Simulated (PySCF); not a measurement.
# BP2H7: core binding energies at several levels of theory, part 2 of 3

PySCF 2.14.0. Atoms count from 0.

## 6. X-ray photoelectron lines: PBE, X2C

What the job is given:

```
{"job": {"kind": "xps", "xc": "PBE"}, "charge": 0, "multiplicity": 1}
P      1.817428     0.701851     0.415890
B      0.418764    -0.563450    -0.190746
P     -1.234321     0.112057     0.535588
H      2.919044    -0.065880    -0.065686
H      1.815897     1.582892    -0.710380
H      0.212220    -0.675569    -1.386323
H      0.530634    -1.629345     0.395572
H     -2.418165    -0.626048     0.286421
H     -1.657480     1.404178     0.136109
H     -1.295445     0.252357     1.942781
```

Level: delta-SCF UKS PBE, pcX-2 on the ionised atom, pcseg-1 elsewhere, spin-free X2C.

Output:

```text
ground state, core basis on atom 0 (P), 127 functions
  cycle   1  E = -712.86477168  |g| = 4.09e-01
  cycle   2  E = -712.74759617  |g| = 6.75e-01
  cycle   3  E = -712.93009808  |g| = 5.54e-02
  cycle   4  E = -712.93086687  |g| = 2.29e-02
  cycle   5  E = -712.93101684  |g| = 6.92e-03
  cycle   6  E = -712.93102823  |g| = 1.56e-03
  cycle   7  E = -712.93102770  |g| = 3.03e-04
  E(ground) = -712.93057093 Eh
hole in P 1s of atom 0
  cycle   1  E = -632.94243683  |g| = 4.79e+00
  cycle   2  E = -632.98688764  |g| = 2.36e+00
  cycle   3  E = -633.59624121  |g| = 9.13e-01
  cycle   4  E = -634.01478231  |g| = 3.50e-01
  cycle   5  E = -634.09151217  |g| = 7.11e-02
  cycle   6  E = -634.09427039  |g| = 3.17e-02
  cycle   7  E = -634.09488623  |g| = 9.94e-03
  cycle   8  E = -634.09495057  |g| = 8.31e-04
  cycle   9  E = -634.09495040  |g| = 4.60e-04
  E(ion) = -634.09463264 Eh   <S^2> = 0.7514   hole on atom = 1.000   binding energy = 2145.235 eV
hole in P 2p of atom 0
  cycle   1  E = -707.59095743  |g| = 1.38e+00
  cycle   2  E = -707.39032095  |g| = 1.29e+00
  cycle   3  E = -707.93321633  |g| = 2.46e-01
  cycle   4  E = -707.96903525  |g| = 1.02e-01
  cycle   5  E = -707.97548490  |g| = 3.21e-02
  cycle   6  E = -707.97612948  |g| = 6.51e-03
  cycle   7  E = -707.97615688  |g| = 1.17e-03
  cycle   8  E = -707.97615735  |g| = 3.93e-04
  E(ion) = -707.97586195 Eh   <S^2> = 0.7516   hole on atom = 1.002   binding energy = 134.824 eV
  2p3/2 = 134.609 eV   2p1/2 = 135.502 eV
ground state, core basis on atom 1 (B), 116 functions
  cycle   1  E = -712.82847436  |g| = 5.73e-02
  cycle   2  E = -712.82839038  |g| = 2.30e-02
  cycle   3  E = -712.82839853  |g| = 2.23e-02
  cycle   4  E = -712.82858480  |g| = 2.57e-03
  cycle   5  E = -712.82858659  |g| = 5.63e-04
  cycle   6  E = -712.82858667  |g| = 7.55e-05
  E(ground) = -712.82817590 Eh
hole in B 1s of atom 1
  cycle   1  E = -705.27581594  |g| = 1.19e+00
  cycle   2  E = -704.14297022  |g| = 1.80e+00
  cycle   3  E = -705.66164177  |g| = 3.10e-01
  cycle   4  E = -705.71219450  |g| = 1.17e-01
  cycle   5  E = -705.72135427  |g| = 1.76e-02
  cycle   6  E = -705.72159348  |g| = 4.31e-03
  cycle   7  E = -705.72160658  |g| = 1.62e-03
  cycle   8  E = -705.72160828  |g| = 3.50e-04
  E(ion) = -705.72129862 Eh   <S^2> = 0.7641   hole on atom = 1.000   binding energy = 193.388 eV
ground state, core basis on atom 2 (P), 127 functions
  cycle   1  E = -712.93240083  |g| = 3.10e-01
  cycle   2  E = -712.93244366  |g| = 4.49e-02
  cycle   3  E = -712.93238158  |g| = 3.64e-02
  cycle   4  E = -712.93262030  |g| = 7.55e-03
  cycle   5  E = -712.93264290  |g| = 1.01e-03
  cycle   6  E = -712.93264273  |g| = 2.92e-04
  E(ground) = -712.93249824 Eh
hole in P 1s of atom 2
  cycle   1  E = -632.84356116  |g| = 4.79e+00
  cycle   2  E = -629.51631996  |g| = 3.18e+00
  cycle   3  E = -618.92782740  |g| = 3.03e+00
  cycle   4  E = -633.77076829  |g| = 4.75e-01
  cycle   5  E = -633.83467576  |g| = 4.34e-01
  cycle   6  E = -633.98025637  |g| = 8.57e-02
  cycle   7  E = -633.98573201  |g| = 4.41e-02
  cycle   8  E = -633.98706922  |g| = 1.54e-02
  cycle   9  E = -633.98722337  |g| = 6.19e-03
  cycle  10  E = -633.98725269  |g| = 7.95e-04
  cycle  11  E = -633.98725328  |g| = 2.66e-04
  E(ion) = -633.98706490 Eh   <S^2> = 0.7514   hole on atom = 1.000   binding energy = 2148.215 eV
hole in P 2p of atom 2
  cycle   1  E = -707.49174784  |g| = 1.38e+00
  cycle   2  E = -704.73365209  |g| = 2.21e+00
  cycle   3  E = -707.53472406  |g| = 6.19e-01
  cycle   4  E = -707.85488699  |g| = 1.57e-01
  cycle   5  E = -707.86301437  |g| = 9.96e-02
  cycle   6  E = -707.87018577  |g| = 1.96e-02
  cycle   7  E = -707.87044229  |g| = 6.13e-03
  cycle   8  E = -707.87046605  |g| = 2.97e-03
  cycle   9  E = -707.87047085  |g| = 6.28e-04
  cycle  10  E = -707.87047184  |g| = 9.97e-05
  E(ion) = -707.87036974 Eh   <S^2> = 0.7516   hole on atom = 1.002   binding energy = 137.748 eV
  2p3/2 = 137.517 eV   2p1/2 = 138.409 eV
```

It took 11 s on 1 thread of Arm Neoverse V1, shared host; peak memory 0.46 GiB.

Binding energies by hole, beside the orbital energy of the ground state; the difference holds orbital relaxation and, for a density functional, its self-interaction error:

| hole | stands for | environment | ΔSCF (eV; 2p as the shell's mean) | −ε (eV) | ⟨S²⟩ |
| --- | --- | --- | --- | --- | --- |
| P1s on P0 | P0 | phosphorus bonded to B, 2 H | 2145.24 | 2080.4 | 0.751 |
| P2p on P0 | P0 | phosphorus bonded to B, 2 H | 134.91 | 121.8 | 0.752 |
| B1s on B1 | B1 | boron bonded to 2 P, 2 H | 193.39 | 176.1 | 0.764 |
| P1s on P2 | P2 | phosphorus bonded to B, 3 H | 2148.21 | 2083.2 | 0.751 |
| P2p on P2 | P2 | phosphorus bonded to B, 3 H | 137.81 | 124.6 | 0.752 |

With the spin-orbit splitting: P0 2p3/2 134.61, 2p1/2 135.50 eV; P2 2p3/2 137.52, 2p1/2 138.41 eV. The table gives each 2p level as the mean over the whole 2p shell (two parts 2p3/2, one part 2p1/2), which differs a little from the single hole in the log.

## 7. Core holes by ΔSCF: HF, X2C

Settings changed since step 6:

```diff
@@ -1,2 +1,2 @@
-{"job": {"kind": "xps", "xc": "PBE"}, "charge": 0, "multiplicity": 1}
+{"job": {"kind": "xps", "xc": "HF"}, "charge": 0, "multiplicity": 1}
 P      1.817428     0.701851     0.415890
```

Method: delta-SCF UKS HF, pcX-2 on the ionised atom, pcseg-1 elsewhere, spin-free X2C.

Output:

```text
ground state, core basis on atom 0 (P), 127 functions
  cycle   1  E = -711.68835400  |g| = 3.23e-01
  cycle   2  E = -711.73812290  |g| = 9.16e-02
  cycle   3  E = -711.74263236  |g| = 3.21e-02
  cycle   4  E = -711.74319841  |g| = 6.27e-03
  cycle   5  E = -711.74322587  |g| = 1.82e-03
  cycle   6  E = -711.74322848  |g| = 4.74e-04
  E(ground) = -711.74322848 Eh
hole in P 1s of atom 0
  cycle   1  E = -631.62305011  |g| = 4.68e+00
  cycle   2  E = -632.61695040  |g| = 1.07e+00
  cycle   3  E = -632.73872517  |g| = 1.03e-01
  cycle   4  E = -632.74177876  |g| = 1.76e-02
  cycle   5  E = -632.74194508  |g| = 4.58e-03
  cycle   6  E = -632.74198019  |g| = 2.39e-03
  cycle   7  E = -632.74199560  |g| = 1.29e-03
  cycle   8  E = -632.74200130  |g| = 5.88e-04
  cycle   9  E = -632.74200253  |g| = 1.82e-04
  E(ion) = -632.74200253 Eh   <S^2> = 0.7551   hole on atom = 1.000   binding energy = 2149.733 eV
hole in P 2p of atom 0
  cycle   1  E = -706.40734381  |g| = 1.34e+00
  cycle   2  E = -706.73794372  |g| = 4.72e-01
  cycle   3  E = -706.78187032  |g| = 2.80e-02
  cycle   4  E = -706.78241622  |g| = 9.83e-03
  cycle   5  E = -706.78252492  |g| = 4.46e-03
  cycle   6  E = -706.78256479  |g| = 1.99e-03
  cycle   7  E = -706.78257545  |g| = 1.00e-03
  cycle   8  E = -706.78257864  |g| = 4.58e-04
  E(ion) = -706.78257864 Eh   <S^2> = 0.7600   hole on atom = 1.002   binding energy = 134.986 eV
  2p3/2 = 134.718 eV   2p1/2 = 135.570 eV
ground state, core basis on atom 1 (B), 116 functions
  cycle   1  E = -711.64201391  |g| = 2.40e-02
  cycle   2  E = -711.64210893  |g| = 3.84e-03
  cycle   3  E = -711.64211564  |g| = 1.20e-03
  cycle   4  E = -711.64211641  |g| = 3.89e-04
  E(ground) = -711.64211641 Eh
hole in B 1s of atom 1
  cycle   1  E = -704.08151108  |g| = 1.17e+00
  cycle   2  E = -704.36547550  |g| = 5.76e-01
  cycle   3  E = -704.51495137  |g| = 9.90e-02
  cycle   4  E = -704.52061385  |g| = 1.82e-02
  cycle   5  E = -704.52118764  |g| = 1.14e-02
  cycle   6  E = -704.52160828  |g| = 5.60e-03
  cycle   7  E = -704.52173691  |g| = 1.87e-03
  cycle   8  E = -704.52174983  |g| = 7.55e-04
  cycle   9  E = -704.52175182  |g| = 3.83e-04
  E(ion) = -704.52175182 Eh   <S^2> = 0.7959   hole on atom = 1.000   binding energy = 193.755 eV
ground state, core basis on atom 2 (P), 127 functions
  cycle   1  E = -711.74500859  |g| = 8.42e-02
  cycle   2  E = -711.74520411  |g| = 7.60e-03
  cycle   3  E = -711.74521594  |g| = 1.95e-03
  cycle   4  E = -711.74521748  |g| = 6.82e-04
  cycle   5  E = -711.74521779  |g| = 1.61e-04
  E(ground) = -711.74521779 Eh
hole in P 1s of atom 2
  cycle   1  E = -631.50886957  |g| = 4.68e+00
  cycle   2  E = -632.48005359  |g| = 1.07e+00
  cycle   3  E = -632.60971216  |g| = 1.15e-01
  cycle   4  E = -632.61427576  |g| = 2.15e-02
  cycle   5  E = -632.61456352  |g| = 5.53e-03
  cycle   6  E = -632.61461800  |g| = 2.58e-03
  cycle   7  E = -632.61463372  |g| = 1.39e-03
  cycle   8  E = -632.61463893  |g| = 7.02e-04
  cycle   9  E = -632.61464058  |g| = 1.86e-04
  E(ion) = -632.61464058 Eh   <S^2> = 0.7550   hole on atom = 1.000   binding energy = 2153.253 eV
hole in P 2p of atom 2
  cycle   1  E = -706.29343189  |g| = 1.34e+00
  cycle   2  E = -706.60644526  |g| = 4.78e-01
  cycle   3  E = -706.65717165  |g| = 3.41e-02
  cycle   4  E = -706.65793705  |g| = 1.17e-02
  cycle   5  E = -706.65808200  |g| = 5.03e-03
  cycle   6  E = -706.65813377  |g| = 2.22e-03
  cycle   7  E = -706.65814645  |g| = 1.13e-03
  cycle   8  E = -706.65815023  |g| = 4.39e-04
  E(ion) = -706.65815023 Eh   <S^2> = 0.7589   hole on atom = 1.002   binding energy = 138.426 eV
  2p3/2 = 138.161 eV   2p1/2 = 139.013 eV
```

Run time: 9.3 s. Hardware: 1 thread of Arm Neoverse V1, shared host; peak memory 0.46 GiB.

The holes in one table. −ε is the ground-state orbital energy:

| hole | stands for | environment | ΔSCF (eV; 2p as the shell's mean) | −ε (eV) | ⟨S²⟩ |
| --- | --- | --- | --- | --- | --- |
| P1s on P0 | P0 | phosphorus bonded to B, 2 H | 2149.73 | 2180.2 | 0.755 |
| P2p on P0 | P0 | phosphorus bonded to B, 2 H | 135.00 | 145.2 | 0.760 |
| B1s on B1 | B1 | boron bonded to 2 P, 2 H | 193.75 | 205.7 | 0.796 |
| P1s on P2 | P2 | phosphorus bonded to B, 3 H | 2153.25 | 2183.3 | 0.755 |
| P2p on P2 | P2 | phosphorus bonded to B, 3 H | 138.44 | 148.4 | 0.759 |

With the spin-orbit splitting: P0 2p3/2 134.72, 2p1/2 135.57 eV; P2 2p3/2 138.16, 2p1/2 139.01 eV. The table gives each 2p level as the mean over the whole 2p shell (two parts 2p3/2, one part 2p1/2), which differs a little from the single hole in the log.

## 8. Core-electron binding energies: SCAN, X2C

Settings changed since step 7:

```diff
@@ -1,2 +1,2 @@
-{"job": {"kind": "xps", "xc": "HF"}, "charge": 0, "multiplicity": 1}
+{"job": {"kind": "xps", "basis": "pcX-1"}, "charge": 0, "multiplicity": 1}
 P      1.817428     0.701851     0.415890
```

With the program's defaults for keys left out, this is: delta-SCF UKS SCAN, pcX-1 on the ionised atom, pcseg-1 elsewhere, spin-free X2C.

Output:

```text
ground state, core basis on atom 0 (P), 107 functions
  cycle   1  E = -713.26513166  |g| = 3.42e-01
  cycle   2  E = -713.22550618  |g| = 4.70e-01
  cycle   3  E = -713.31196751  |g| = 4.03e-02
  cycle   4  E = -713.31245854  |g| = 1.80e-02
  cycle   5  E = -713.31255883  |g| = 4.82e-03
  cycle   6  E = -713.31256447  |g| = 1.20e-03
  cycle   7  E = -713.31256310  |g| = 3.05e-04
  E(ground) = -713.32548219 Eh
hole in P 1s of atom 0
  cycle   1  E = -633.19352626  |g| = 4.71e+00
  cycle   2  E = -633.55933700  |g| = 2.05e+00
  cycle   3  E = -634.06801451  |g| = 6.95e-01
  cycle   4  E = -634.30271043  |g| = 2.40e-01
  cycle   5  E = -634.33813382  |g| = 4.23e-02
  cycle   6  E = -634.33906086  |g| = 1.98e-02
  cycle   7  E = -634.33930320  |g| = 6.67e-03
  cycle   8  E = -634.33933226  |g| = 1.70e-03
  cycle   9  E = -634.33933316  |g| = 3.25e-04
  E(ion) = -634.35389351 Eh   <S^2> = 0.7519   hole on atom = 1.000   binding energy = 2148.926 eV
hole in P 2p of atom 0
  cycle   1  E = -707.92887056  |g| = 1.38e+00
  cycle   2  E = -707.90841621  |g| = 1.10e+00
  cycle   3  E = -708.28814257  |g| = 2.03e-01
  cycle   4  E = -708.31192762  |g| = 7.16e-02
  cycle   5  E = -708.31521024  |g| = 1.97e-02
  cycle   6  E = -708.31542800  |g| = 9.07e-03
  cycle   7  E = -708.31548124  |g| = 3.22e-03
  cycle   8  E = -708.31548858  |g| = 7.60e-04
  cycle   9  E = -708.31548891  |g| = 4.03e-04
  E(ion) = -708.33966678 Eh   <S^2> = 0.7532   hole on atom = 1.002   binding energy = 135.671 eV
  2p3/2 = 135.462 eV   2p1/2 = 136.352 eV
ground state, core basis on atom 1 (B), 95 functions
  cycle   1  E = -713.19481301  |g| = 4.40e-02
  cycle   2  E = -713.19454242  |g| = 4.73e-02
  cycle   3  E = -713.19535297  |g| = 5.28e-03
  cycle   4  E = -713.19536265  |g| = 2.17e-03
  cycle   5  E = -713.19536385  |g| = 5.09e-04
  cycle   6  E = -713.19536421  |g| = 9.75e-05
  E(ground) = -713.24074247 Eh
hole in B 1s of atom 1
  cycle   1  E = -705.62723784  |g| = 1.18e+00
  cycle   2  E = -704.83045212  |g| = 1.58e+00
  cycle   3  E = -706.00691786  |g| = 2.90e-01
  cycle   4  E = -706.05546269  |g| = 9.22e-02
  cycle   5  E = -706.06100285  |g| = 1.54e-02
  cycle   6  E = -706.06113228  |g| = 7.52e-03
  cycle   7  E = -706.06118896  |g| = 3.33e-03
  cycle   8  E = -706.06119947  |g| = 1.45e-03
  cycle   9  E = -706.06120206  |g| = 5.37e-04
  cycle  10  E = -706.06120054  |g| = 1.63e-04
  E(ion) = -706.10853722 Eh   <S^2> = 0.7769   hole on atom = 1.000   binding energy = 194.077 eV
ground state, core basis on atom 2 (P), 107 functions
  cycle   1  E = -713.31311077  |g| = 2.13e-01
  cycle   2  E = -713.31316096  |g| = 2.50e-02
  cycle   3  E = -713.31312221  |g| = 2.78e-02
  cycle   4  E = -713.31335799  |g| = 2.97e-03
  cycle   5  E = -713.31335604  |g| = 1.42e-03
  cycle   6  E = -713.31335799  |g| = 1.15e-04
  E(ground) = -713.32650412 Eh
hole in P 1s of atom 2
  cycle   1  E = -633.08649263  |g| = 4.71e+00
  cycle   2  E = -631.30037099  |g| = 2.59e+00
  cycle   3  E = -624.74511365  |g| = 2.40e+00
  cycle   4  E = -634.03570185  |g| = 4.36e-01
  cycle   5  E = -634.15782821  |g| = 2.90e-01
  cycle   6  E = -634.21866498  |g| = 7.72e-02
  cycle   7  E = -634.22273229  |g| = 2.69e-02
  cycle   8  E = -634.22321849  |g| = 9.78e-03
  cycle   9  E = -634.22329877  |g| = 4.26e-03
  cycle  10  E = -634.22331199  |g| = 9.23e-04
  cycle  11  E = -634.22331325  |g| = 2.59e-04
  E(ion) = -634.23799560 Eh   <S^2> = 0.7519   hole on atom = 1.000   binding energy = 2152.108 eV
hole in P 2p of atom 2
  cycle   1  E = -707.82097075  |g| = 1.38e+00
  cycle   2  E = -706.04477342  |g| = 1.75e+00
  cycle   3  E = -707.89761993  |g| = 5.89e-01
  cycle   4  E = -708.19250200  |g| = 9.93e-02
  cycle   5  E = -708.19633532  |g| = 7.00e-02
  cycle   6  E = -708.20002666  |g| = 1.77e-02
  cycle   7  E = -708.20026092  |g| = 3.43e-03
  cycle   8  E = -708.20027007  |g| = 1.39e-03
  cycle   9  E = -708.20027187  |g| = 5.82e-04
  cycle  10  E = -708.20027265  |g| = 4.03e-04
  E(ion) = -708.22474341 Eh   <S^2> = 0.7531   hole on atom = 1.002   binding energy = 138.826 eV
  2p3/2 = 138.598 eV   2p1/2 = 139.485 eV
```

It took 14 s on 1 thread of Arm Neoverse V1, shared host; peak memory 0.46 GiB.

Binding energies by hole, beside the orbital energy of the ground state; the difference holds orbital relaxation and, for a density functional, its self-interaction error:

| hole | stands for | environment | ΔSCF (eV; 2p as the shell's mean) | −ε (eV) | ⟨S²⟩ |
| --- | --- | --- | --- | --- | --- |
| P1s on P0 | P0 | phosphorus bonded to B, 2 H | 2148.93 | 2091.6 | 0.752 |
| P2p on P0 | P0 | phosphorus bonded to B, 2 H | 135.76 | 124.7 | 0.753 |
| B1s on B1 | B1 | boron bonded to 2 P, 2 H | 194.08 | 179.0 | 0.777 |
| P1s on P2 | P2 | phosphorus bonded to B, 3 H | 2152.11 | 2094.6 | 0.752 |
| P2p on P2 | P2 | phosphorus bonded to B, 3 H | 138.89 | 127.6 | 0.753 |

With the spin-orbit splitting: P0 2p3/2 135.46, 2p1/2 136.35 eV; P2 2p3/2 138.60, 2p1/2 139.48 eV. The table gives each 2p level as the mean over the whole 2p shell (two parts 2p3/2, one part 2p1/2), which differs a little from the single hole in the log.

## 9. Core holes by ΔSCF: SCAN, X2C

Settings changed since step 8:

```diff
@@ -1,2 +1,2 @@
-{"job": {"kind": "xps", "basis": "pcX-1"}, "charge": 0, "multiplicity": 1}
+{"job": {"kind": "xps", "basis": "def2-TZVP"}, "charge": 0, "multiplicity": 1}
 P      1.817428     0.701851     0.415890
```

Method: delta-SCF UKS SCAN, def2-TZVP on the ionised atom, pcseg-1 elsewhere, spin-free X2C.

Output:

```text
ground state, core basis on atom 0 (P), 104 functions
  cycle   1  E = -713.18277594  |g| = 3.49e-01
  cycle   2  E = -713.13383457  |g| = 5.02e-01
  cycle   3  E = -713.23270975  |g| = 4.45e-02
  cycle   4  E = -713.23330195  |g| = 1.88e-02
  cycle   5  E = -713.23341986  |g| = 4.62e-03
  cycle   6  E = -713.23342352  |g| = 1.43e-03
  cycle   7  E = -713.23342569  |g| = 3.35e-04
  E(ground) = -713.24779194 Eh
hole in P 1s of atom 0
  cycle   1  E = -633.09108669  |g| = 3.19e+00
  cycle   2  E = -633.35683338  |g| = 1.65e+00
  cycle   3  E = -633.88208534  |g| = 5.91e-01
  cycle   4  E = -634.09430770  |g| = 1.56e-01
  cycle   5  E = -634.11003506  |g| = 4.44e-02
  cycle   6  E = -634.11137580  |g| = 9.52e-03
  cycle   7  E = -634.11141605  |g| = 5.53e-03
  cycle   8  E = -634.11143733  |g| = 7.36e-04
  cycle   9  E = -634.11143627  |g| = 4.40e-04
  E(ion) = -634.12735424 Eh   <S^2> = 0.7518   hole on atom = 1.000   binding energy = 2152.977 eV
hole in P 2p of atom 0
  cycle   1  E = -707.84361158  |g| = 1.33e+00
  cycle   2  E = -707.79068419  |g| = 1.03e+00
  cycle   3  E = -708.18439436  |g| = 2.41e-01
  cycle   4  E = -708.22275868  |g| = 7.01e-02
  cycle   5  E = -708.22600911  |g| = 2.34e-02
  cycle   6  E = -708.22635000  |g| = 6.92e-03
  cycle   7  E = -708.22637666  |g| = 3.63e-03
  cycle   8  E = -708.22638748  |g| = 8.67e-04
  cycle   9  E = -708.22638934  |g| = 5.47e-04
  cycle  10  E = -708.22638824  |g| = 1.44e-04
  E(ion) = -708.25339700 Eh   <S^2> = 0.7533   hole on atom = 1.002   binding energy = 135.904 eV
  2p3/2 = 135.697 eV   2p1/2 = 136.573 eV
ground state, core basis on atom 1 (B), 102 functions
  cycle   1  E = -713.20768775  |g| = 4.29e-02
  cycle   2  E = -713.20740947  |g| = 4.73e-02
  cycle   3  E = -713.20820307  |g| = 6.54e-03
  cycle   4  E = -713.20821940  |g| = 2.21e-03
  cycle   5  E = -713.20822111  |g| = 5.34e-04
  cycle   6  E = -713.20822072  |g| = 6.16e-05
  E(ground) = -713.25348649 Eh
hole in B 1s of atom 1
  cycle   1  E = -705.63657268  |g| = 1.15e+00
  cycle   2  E = -704.86789141  |g| = 1.46e+00
  cycle   3  E = -705.97960972  |g| = 3.44e-01
  cycle   4  E = -706.05429221  |g| = 8.25e-02
  cycle   5  E = -706.05893725  |g| = 1.68e-02
  cycle   6  E = -706.05915924  |g| = 6.01e-03
  cycle   7  E = -706.05920376  |g| = 3.43e-03
  cycle   8  E = -706.05921855  |g| = 1.47e-03
  cycle   9  E = -706.05922130  |g| = 5.66e-04
  cycle  10  E = -706.05922218  |g| = 1.57e-04
  E(ion) = -706.10688196 Eh   <S^2> = 0.7741   hole on atom = 1.000   binding energy = 194.469 eV
ground state, core basis on atom 2 (P), 104 functions
  cycle   1  E = -713.23650162  |g| = 2.51e-02
  cycle   2  E = -713.23636061  |g| = 2.97e-02
  cycle   3  E = -713.23667265  |g| = 5.14e-03
  cycle   4  E = -713.23668136  |g| = 1.20e-03
  cycle   5  E = -713.23667968  |g| = 1.84e-04
  E(ground) = -713.25134970 Eh
hole in P 1s of atom 2
  cycle   1  E = -632.99170020  |g| = 3.19e+00
  cycle   2  E = -630.57143950  |g| = 2.47e+00
  cycle   3  E = -624.95231729  |g| = 2.30e+00
  cycle   4  E = -633.95249627  |g| = 2.45e-01
  cycle   5  E = -633.96875177  |g| = 2.15e-01
  cycle   6  E = -634.00139915  |g| = 3.12e-02
  cycle   7  E = -634.00211291  |g| = 1.05e-02
  cycle   8  E = -634.00219075  |g| = 3.16e-03
  cycle   9  E = -634.00219784  |g| = 1.49e-03
  cycle  10  E = -634.00220029  |g| = 3.77e-04
  E(ion) = -634.01829158 Eh   <S^2> = 0.7518   hole on atom = 1.000   binding energy = 2156.041 eV
hole in P 2p of atom 2
  cycle   1  E = -707.74418501  |g| = 1.33e+00
  cycle   2  E = -705.52292468  |g| = 1.90e+00
  cycle   3  E = -707.80003658  |g| = 6.02e-01
  cycle   4  E = -708.11067802  |g| = 1.11e-01
  cycle   5  E = -708.11475403  |g| = 7.88e-02
  cycle   6  E = -708.11932626  |g| = 1.68e-02
  cycle   7  E = -708.11953173  |g| = 3.89e-03
  cycle   8  E = -708.11954207  |g| = 1.75e-03
  cycle   9  E = -708.11954455  |g| = 7.53e-04
  cycle  10  E = -708.11954501  |g| = 4.16e-04
  E(ion) = -708.14651802 Eh   <S^2> = 0.7532   hole on atom = 1.002   binding energy = 138.910 eV
  2p3/2 = 138.694 eV   2p1/2 = 139.568 eV
```

Run time: 16 s. Hardware: 1 thread of Arm Neoverse V1, shared host; peak memory 0.46 GiB.

Binding energies by hole, beside the orbital energy of the ground state; the difference holds orbital relaxation and, for a density functional, its self-interaction error:

| hole | stands for | environment | ΔSCF (eV; 2p as the shell's mean) | −ε (eV) | ⟨S²⟩ |
| --- | --- | --- | --- | --- | --- |
| P1s on P0 | P0 | phosphorus bonded to B, 2 H | 2152.98 | 2092.8 | 0.752 |
| P2p on P0 | P0 | phosphorus bonded to B, 2 H | 135.99 | 124.9 | 0.753 |
| B1s on B1 | B1 | boron bonded to 2 P, 2 H | 194.47 | 179.1 | 0.774 |
| P1s on P2 | P2 | phosphorus bonded to B, 3 H | 2156.04 | 2095.6 | 0.752 |
| P2p on P2 | P2 | phosphorus bonded to B, 3 H | 138.99 | 127.6 | 0.753 |

With the spin-orbit splitting: P0 2p3/2 135.70, 2p1/2 136.57 eV; P2 2p3/2 138.69, 2p1/2 139.57 eV. The table gives each 2p level as the mean over the whole 2p shell (two parts 2p3/2, one part 2p1/2), which differs a little from the single hole in the log.

(Continued in part 3 of 3.)
